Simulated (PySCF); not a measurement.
Diamond-structure Ge: correlation energy from several methods in one and the same small orbital space (PySCF; 2 atoms at the zone centre, 8 electrons in 22 orbitals, empty ones MP2 natural orbitals of a TZ basis, lattice constant set to 5.9409 Å). Its volume lies 16 % above that of the crystal's usual cell. It tests the methods against each other and lies far from the crystal's limit.

```csv
method,E_corr (eV per atom),share of full CI (%),error (meV)
MP2,-1.6285,61.9,1001
CCSD,-2.4821,94.4,147
CCSD(T),-2.5537,97.1,75
CCSDT,-2.5812,98.2,48
CCSDT(Q),-2.6019,99.0,27
full CI,-2.6292,100.0,0
```

The Hartree–Fock determinant has a weight of 0.71 in the full CI state.

MP2, (T) and (Q) use filled levels shifted down by the Madelung term, which in so small a cell (11.1 eV) is larger than the whole gap that results (10.6 eV), so these rows hang on it.
